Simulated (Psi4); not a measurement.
# CH3Al (SMILES C[Al]), step by step, part 2 of 3

Psi4 1.11.

**4. The doublet cation: a geometry optimisation at UMP2/def2-SVPD (density fitting, density fitting for correlation) (run 3)**

Contents of input.in:

```
memory 1600 mb

molecule {
  1 2
  C     -0.26842237    -0.11763923     0.11046394
  Al     2.98411377     1.30780386    -1.22809143
  H     -0.46032784    -2.15377756    -0.31786327
  H     -0.41156723     0.08548176     2.18516969
  H     -1.93412713     0.83854896    -0.71250801
  units au
  symmetry c1
}

set basis def2-SVPD
set reference uhf
set geom_maxiter 50
set num_frozen_docc 6

opt("mp2")
```

The run is started by

```sh
$ psi4 -n 1 input.in input.out
```

input.out:

```text
Psi4 1.11 release

gradient() will perform analytic gradient computation.
    For method 'MP2', SCF Algorithm Type (re)set to DISK_DF.

   => Loading Basis Set <=

    Name: DEF2-SVPD
    Role: ORBITAL
    Keyword: BASIS

         ---------------------------------------------------------
                                   SCF
                              UHF Reference
                        1 Threads,   1525 MiB Core
         ---------------------------------------------------------

  ==> Geometry <==

    Molecular point group: c1
    Full point group: C1

    Geometry (in Bohr), charge = 1, multiplicity = 2:

       Center              X                  Y                   Z               Mass
    ------------   -----------------  -----------------  -----------------  -----------------
         C           -2.041232955679    -0.894582671077     0.840052900130    12.000000000000
         AL           1.211303184321     0.530860418923    -0.498502469870    26.981538530000
         H           -2.233138425679    -2.930721001077     0.411725690130     1.007825032230
         H           -2.184377815679    -0.691461681077     2.914758650130     1.007825032230
         H           -3.706937715679     0.061605518923     0.017080950130     1.007825032230

  Running in c1 symmetry.

  Rotational constants: A =      5.29455  B =      0.38139  C =      0.38139 [cm^-1]
  Rotational constants: A = 158726.67273  B =  11433.78424  C =  11433.78363 [MHz]
  Nuclear repulsion =   37.911645108285164

  Charge       = 1
  Multiplicity = 2
  Electrons    = 21
  Nalpha       = 11
  Nbeta        = 10

  ==> Algorithm <==

  SCF Algorithm Type is DISK_DF.
  DIIS enabled.
  MOM disabled.
  Fractional occupation disabled.
  Guess Type is SAD.
  Energy threshold   = 1.00e-10
  Density threshold  = 1.00e-10
  Integral threshold = 1.00e-12

  ==> Primary Basis <==

  Basis Set: DEF2-SVPD
    Blend: DEF2-SVPD
    Number of shells: 30
    Number of basis functions: 68
    Number of Cartesian functions: 72
    Spherical Harmonics?: true
    Max angular momentum: 2

   => Loading Basis Set <=

    Name: (DEF2-SVPD AUX)
    Role: JKFIT
    Keyword: DF_BASIS_SCF

  ==> Integral Setup <==

  ==> DiskDFJK: Density-Fitted J/K Matrices <==

    J tasked:                  Yes
    K tasked:                  Yes
    wK tasked:                  No
    Integrals threads:           1
    Memory [MiB]:             1144
    Algorithm:                Core
    Integral Cache:           SAVE
    Schwarz Cutoff:          1E-12
    Fitting Condition:       1E-10

   => Auxiliary Basis Set <=

  Basis Set: (DEF2-SVPD AUX)
    Blend: DEF2-UNIVERSAL-JKFIT
    Number of shells: 81
    Number of basis functions: 257
    Number of Cartesian functions: 304
    Spherical Harmonics?: true
    Max angular momentum: 4

  Minimum eigenvalue in the overlap matrix is 6.7689671065E-04.
  Reciprocal condition number of the overlap matrix is 9.1050861751E-05.
    Using symmetric orthogonalization.

  ==> Pre-Iterations <==

  SCF Guess: Superposition of Atomic Densities via on-the-fly atomic UHF (no occupation information).

   -------------------------
    Irrep   Nso     Nmo
   -------------------------
     A         68      68
   -------------------------
    Total      68      68
   -------------------------

  ==> Iterations <==

                           Total Energy        Delta E     RMS |[F,P]|

   @DF-UHF iter SAD:  -280.63174387905286   -2.80632e+02   0.00000e+00
   @DF-UHF iter   1:  -281.04483887123843   -4.13095e-01   5.06848e-03 ADIIS/DIIS
   @DF-UHF iter   2:  -281.12300019244481   -7.81613e-02   2.56399e-03 ADIIS/DIIS
   @DF-UHF iter   3:  -281.14154869411817   -1.85485e-02   5.63618e-04 ADIIS/DIIS
   @DF-UHF iter   4:  -281.14483220324217   -3.28351e-03   2.20183e-04 ADIIS/DIIS
   @DF-UHF iter   5:  -281.14559110394077   -7.58901e-04   1.21142e-04 ADIIS/DIIS
   @DF-UHF iter   6:  -281.14592541374503   -3.34310e-04   5.84583e-05 DIIS
   @DF-UHF iter   7:  -281.14602097188998   -9.55581e-05   1.60267e-05 DIIS
   @DF-UHF iter   8:  -281.14602628608395   -5.31419e-06   4.49338e-06 DIIS
   @DF-UHF iter   9:  -281.14602657947762   -2.93394e-07   1.36170e-06 DIIS
   @DF-UHF iter  10:  -281.14602659717877   -1.77012e-08   5.68464e-07 DIIS
   @DF-UHF iter  11:  -281.14602660093715   -3.75837e-09   1.31664e-07 DIIS
   @DF-UHF iter  12:  -281.14602660117453   -2.37378e-10   3.63012e-08 DIIS
   @DF-UHF iter  13:  -281.14602660118953   -1.50067e-11   8.30868e-09 DIIS
   @DF-UHF iter  14:  -281.14602660119090   -1.36424e-12   1.93349e-09 DIIS
   @DF-UHF iter  15:  -281.14602660119084    5.68434e-14   3.51343e-10 DIIS
   @DF-UHF iter  16:  -281.14602660119084    0.00000e+00   7.96692e-11 DIIS
  Energy and wave function converged.

  ==> Post-Iterations <==

   @Spin Contamination Metric:   3.117871259E-02
   @S^2 Expected:                7.500000000E-01
   @S^2 Observed:                7.811787126E-01
   @S   Expected:                5.000000000E-01
   @S   Observed:                5.000000000E-01

    Orbital Energies [Eh]
    ---------------------

    Alpha Occupied:

       1A    -58.762688     2A    -11.447040     3A     -5.190548
       4A     -3.503863     5A     -3.501299     6A     -3.501299
       7A     -1.141168     8A     -0.755925     9A     -0.755925
      10A     -0.739615    11A     -0.587853

    Alpha Virtual:

      12A     -0.180527    13A     -0.180526    14A     -0.091694
      15A     -0.068323    16A     -0.026980    17A     -0.026980
      18A      0.000890    19A      0.001954    20A      0.001954
[... 15 lines of this table left out ...]
      66A      2.850865    67A      3.198574    68A      3.198575

[... 27 lines left out ...]
    Nuclear Repulsion Energy =             37.9116451082851640
[... 28 lines left out ...]
 Dipole Z            :         -2.1784323            1.9033506           -0.2750817
[... 103 lines left out ...]
  PCG_CONVERGENCE               => (empty)
[... 74 lines left out ...]
	DF-SCS-MP2 Total Energy (a.u.)     :  -281.32766962921687
[... 98 lines left out ...]
	   Step    Total Energy     Delta E     Max Force     RMS Force      Max Disp      RMS Disp   ~
[... 109 lines left out ...]
   @DF-UHF iter   3:  -281.14696117554507   -1.80549e-05   2.96881e-05 DIIS
[... 5 lines left out ...]
   @DF-UHF iter   9:  -281.14698827411746   -7.92681e-10   8.91992e-08 DIIS
[... 5 lines left out ...]
  Energy and wave function converged.
[... 9 lines left out ...]
    Final Occupation by Irrep:
[... 37 lines left out ...]
 Dipole X            :          5.1406959           -4.4789884            0.6617075
[... 72 lines left out ...]
  MAX_MOGRAD_CONVERGENCE        => (empty)
[... 73 lines left out ...]
	For this residual convergence, default PCG convergence is:     1.00e-07
[... 125 lines left out ...]
	                                 ==> Convergence Check <==
[... 83 lines left out ...]
   @DF-UHF iter   1:  -281.14712897149877    5.28107e-03   3.59161e-05 DIIS
[... 5 lines left out ...]
   @DF-UHF iter   7:  -281.14713351282131   -5.71572e-09   1.02900e-07 DIIS
[... 5 lines left out ...]
   @DF-UHF iter  13:  -281.14713351299270   -3.41061e-13   2.84705e-11 DIIS
[... 8 lines left out ...]
   @S   Observed:                5.000000000E-01
[... 15 lines left out ...]
    Total Energy =                       -281.1471335129926956
[... 94 lines left out ...]
  LS_THC_WEIGHTS_TOLERANCE      => (empty)
[... 74 lines left out ...]
	Warning: cc_lambda option is changed to TRUE
[... 38 lines left out ...]
	DF-MP2 Total Energy (a.u.)         :  -281.32534482797490
[... 170 lines left out ...]
   @DF-UHF iter   0:  -281.14705660467524   -2.81147e+02   2.53147e-04
[... 5 lines left out ...]
   @DF-UHF iter   6:  -281.14741126552155   -9.49390e-08   7.33883e-07 DIIS
[... 5 lines left out ...]
   @DF-UHF iter  12:  -281.14741127202029   -3.97904e-13   1.72031e-10 DIIS
[... 8 lines left out ...]
   @S   Expected:                5.000000000E-01
[... 15 lines left out ...]
    Two-Electron Energy =                 140.9571495502707137
[... 78 lines left out ...]
  E_CONVERGENCE                 => 1e-08           !
[... 75 lines left out ...]
  R_CONVERGENCE                 => (empty)
[... 52 lines left out ...]
	DF-SCS(N)-MP2 Total Energy (a.u.)  :  -281.21204272648845
[... 170 lines left out ...]
                           Total Energy        Delta E     RMS |[F,P]|
[... 6 lines left out ...]
   @DF-UHF iter   5:  -281.14758993473117   -8.54075e-07   1.94500e-06 DIIS
[... 5 lines left out ...]
   @DF-UHF iter  11:  -281.14759001105040    1.70530e-13   5.45704e-10 DIIS
[... 8 lines left out ...]
   @S^2 Observed:                7.781869318E-01
[... 15 lines left out ...]
    One-Electron Energy =                -460.7953812630923949
[... 69 lines left out ...]
  DIE_IF_NOT_CONVERGED          => (empty)
[... 84 lines left out ...]
  RMS_MOGRAD_CONVERGENCE        => (empty)
[... 52 lines left out ...]
	DF-SOS-MP2 Total Energy (a.u.)     :  -281.33129824106754
[... 99 lines left out ...]
	  Convergence Criteria     1.00e-06 *    3.00e-04 *             o    1.20e-03 *             o
[... 77 lines left out ...]
   @DF-UHF iter   4:  -281.14758858698906   -1.00448e-09   1.78727e-07 DIIS
[... 5 lines left out ...]
   @DF-UHF iter  10:  -281.14758858790810    2.27374e-13   3.20372e-10 DIIS
[... 8 lines left out ...]
   @S   Expected:                5.000000000E-01
[... 49 lines left out ...]
    Two-Electron Energy =                 140.8928372620565028
[... 78 lines left out ...]
  E_CONVERGENCE                 => 1e-08           !
[... 75 lines left out ...]
  R_CONVERGENCE                 => (empty)
[... 15 lines left out ...]
	Warning: cc_lambda option is changed to TRUE
	For this residual convergence, default PCG convergence is:     1.00e-07
	For this energy convergence, default residual convergence is:     3.16e-07

 ==============================================================================
 ==============================================================================
 ==============================================================================

                       DF-MP2

 ==============================================================================
 ==============================================================================
 ==============================================================================

	MO spaces...

	 FC   AOCC   BOCC  AVIR   BVIR   FV
	------------------------------------------
	  6     5     4    57     58     0
	Reading DF integrals from disk ...
	Number of basis functions in the DF-HF basis: 257
	Number of basis functions in the DF-CC basis: 211

	Minimum required memory for amplitudes:      1.86 MB

	Computing DF-MP2 energy using SCF MOs (Canonical DF-MP2)...
	=======================================================================
	Nuclear Repulsion Energy (a.u.)    :    38.76975069285641
	DF-HF Energy (a.u.)                :  -281.14758858790833
	REF Energy (a.u.)                  :  -281.14758858790833
	Alpha-Alpha Contribution (a.u.)    :    -0.01991706642512
	Alpha-Beta Contribution (a.u.)     :    -0.14131484441935
	Beta-Beta Contribution (a.u.)      :    -0.01670243808841
	Scaled_SS Correlation Energy (a.u.):    -0.01220650150451
	Scaled_OS Correlation Energy (a.u.):    -0.16957781330322
	DF-SCS-MP2 Total Energy (a.u.)     :  -281.32937290271605
	DF-SOS-MP2 Total Energy (a.u.)     :  -281.33129788565350
	DF-SCS(N)-MP2 Total Energy (a.u.)  :  -281.21203891585213
	DF-MP2 Correlation Energy (a.u.)   :    -0.17793434893288
	DF-MP2 Total Energy (a.u.)         :  -281.32552293684120
	=======================================================================

	Computing unrelaxed response density matrices...

	Forming independent-pairs...
	Number of alpha independent-pairs:627
	Number of beta independent-pairs :580
	Computing the generalized Fock matrix (GFM)...
	Computing the orbital gradient...
	Forming effective orbital gradient...
	Solving orbital Z-vector equations...

	            PCG Solver
	   ------------------------------
	Iter     RMS Z Vector        RMS Residual
	----    ---------------    ---------------
	  1         8.00e-04         5.01e-04
	  2         3.63e-04         2.49e-04
	  3         3.75e-04         1.27e-04
[... 6 lines of this table left out ...]
	 10         4.68e-08         1.77e-08

	Computing the relaxed PDMs and GFM...

	total time  =          1 seconds =       0.02 minutes

	Forming Gamma^tilde...
	Backtransforming OPDM, TPDM, and GFM to the AO basis...

	total time  =          0 seconds =       0.00 minutes
    Molecular point group: c1
    Full point group: C1

    Geometry (in Bohr), charge = 1, multiplicity = 2:

       Center              X                  Y                   Z
    ------------   -----------------  -----------------  -----------------
         C           -1.993389030241    -0.873609155784     0.820367177978
         AL           1.174160632306     0.514579675385    -0.483218691845
         H           -2.083538229120    -2.898124484632     0.341591099361
         H           -2.033965164269    -0.621049398308     2.886906041919
         H           -3.582237861219     0.144737487735    -0.059715344282

  -Total gradient:
     Atom            X                  Y                   Z
    ------   -----------------  -----------------  -----------------
       1        0.000035207728     0.000015422897    -0.000014489198
       2       -0.000011487266    -0.000005037429     0.000004726398
       3       -0.000008787498    -0.000000207848     0.000004562185
       4       -0.000008889584    -0.000004384634    -0.000000107831
       5       -0.000006043381    -0.000005792986     0.000005308445

    			-----------------------------------------

    			 OPTKING 3.0: for geometry optimizations

    			        with contributions from

    			-----------------------------------------

	                            ===> Fragment 1 <==

	 Z (Atomic Numbers)          Masses                          Geom
	       6.000000            12.000000         -1.99338903 -0.87360916  0.82036718
	      13.000000            26.981539          1.17416063  0.51457968 -0.48321869
	       1.000000             1.007825         -2.08353823 -2.89812448  0.34159110
	       1.000000             1.007825         -2.03396516 -0.62104940  2.88690604
	       1.000000             1.007825         -3.58223786  0.14473749 -0.05971534

	 - Coordinate -           - BOHR/RAD -       - ANG/DEG -
	 R(1,2)           =         3.695913           1.955793
	 R(1,3)           =         2.082310           1.101911
	 R(1,4)           =         2.082310           1.101911
[... 18 lines of this table left out ...]
	 O(5,1,3,4)       =         0.922995          52.883708

	        --- Internal Coordinate Step in ANG or DEG, aJ/ANG or AJ/DEG ---
	-------------------------------------------------------------------------------
	           Coordinate      Previous         Force          Change          New
	           ----------      --------        ------          ------        ------
	               R(1,2)       1.95579        0.00011        0.00008       1.95588
	               R(1,3)       1.10191        0.00000       -0.00000       1.10191
	               R(1,4)       1.10191        0.00000       -0.00000       1.10191
[... 18 lines of this table left out ...]
	           O(5,1,3,4)      52.88371       -0.00000       -0.01671      52.86700
	-------------------------------------------------------------------------------

	                                 ==> Convergence Check <==

	Measures of convergence in internal coordinates in au.

	Criteria marked as inactive (o), active & met (*), and active & unmet ( ).

	----------------------------------------------------------------------------------------------
	   Step    Total Energy     Delta E     Max Force     RMS Force      Max Disp      RMS Disp
	----------------------------------------------------------------------------------------------
	  Convergence Criteria     1.00e-06 *    3.00e-04 *             o    1.20e-03 *             o
	----------------------------------------------------------------------------------------------
	     6    -281.32552294   -4.57e-07 *    1.34e-05 *    3.66e-06 o    2.92e-04 *    1.46e-04 o  ~
	----------------------------------------------------------------------------------------------

Next Geometry in Ang
	Fragment 1 (Ang)

	    C  -1.0549328259  -0.4623277010   0.4341512140
	   Al   0.6213341867   0.2723017263  -0.2557063153
	    H  -1.1025244472  -1.5336437083   0.1807372581
	    H  -1.0762905049  -0.3286235621   1.5277090001
	    H  -1.8956310072   0.0766281870  -0.0316327490

    Final optimized geometry and variables:
    Molecular point group: c1
    Full point group: C1

    Geometry (in Bohr), charge = 1, multiplicity = 2:

    C           -1.993389030241    -0.873609155784     0.820367177978
    AL           1.174160632306     0.514579675385    -0.483218691845
    H           -2.083538229120    -2.898124484632     0.341591099361
    H           -2.033965164269    -0.621049398308     2.886906041919
    H           -3.582237861219     0.144737487735    -0.059715344282

    Psi4 run time: 0:00:09.24

[set-up sections that repeat, and orbital energies of the middle runs, are left out above]
```

Standard output:

```text
Optimizer: Optimization complete!
```

It took 10 s on 1 thread of Intel Xeon 6975P-C (Granite Rapids), shared host; peak memory 0.66 GiB.

The path in brief:

```
step  energy from the first frame kept (eV)  largest force (eV/Å)
   0                                 0.0000                0.8154
   1                                -0.0415                0.4338
   2                                -0.0479                0.4129
   3                                -0.0516                0.1989
   4                                -0.0527                0.0098
   5                                -0.0527                0.0021
```

After the run. Bond lengths: C1–Al2 1.956 Å, C1–H3 1.102 Å, C1–H4 1.102 Å, C1–H5 1.102 Å. Angles: Al2–C1–H3 108.7°, Al2–C1–H4 108.7°, Al2–C1–H5 108.7°, H3–C1–H4 110.2°, H3–C1–H5 110.2°, H4–C1–H5 110.2°.

**5. The doublet anion: the energy at UMP2/def2-SVPD (density fitting, density fitting for correlation) (run 4)**

Contents of calc.inp:

```
memory 1600 MB

molecule {
  -1 2
  C
  Al 1 2.008268
  H 1 1.105734 2 111.86471
  H 1 1.105734 3 106.97566 2 -122.82322
  H 1 1.105734 3 106.97576 4 -114.35325
  units angstrom
  symmetry c1
}

set {
  reference uhf
  num_frozen_docc 6
}

e_tot, wfn = energy("mp2/def2-SVPD", return_wfn=True)
```

The run is started by

```sh
$ psi4 -i calc.inp -o calc.out -n 1
```

calc.out (excerpt; [...] marks lines left out):

```text
[...]
  Running in c1 symmetry.
[...]
  Nuclear repulsion =   37.911645484016461
[...]
  Multiplicity = 2
[...]
  Nalpha       = 12
  Nbeta        = 11
[...]
    Number of basis functions: 68
[...]
   @DF-UHF iter   1:  -281.25043808172484   -6.18694e-01   5.98048e-03 DIIS/ADIIS
[...]
   @DF-UHF iter  34:  -281.36783534269080   -1.53477e-11   5.62647e-09 DIIS
[...]
   @S^2 Observed:                7.918496500E-01
[...]
  @DF-UHF Final Energy:  -281.36783534269080
   => Energetics <=
    Nuclear Repulsion Energy =             37.9116454840164607
    One-Electron Energy =                -469.4201803191586464
    Two-Electron Energy =                 150.1406994924514038
    Total Energy =                       -281.3678353426907961
  UHF NO Occupations:
  HONO-2 :   10  A 1.9998396
  HONO-1 :   11  A 1.9790644
[...]
```

Run time: 1.7 s. Hardware: 1 thread of Intel Xeon 6975P-C (Granite Rapids), shared host; peak memory 0.19 GiB.

[end of part 2 of 3]
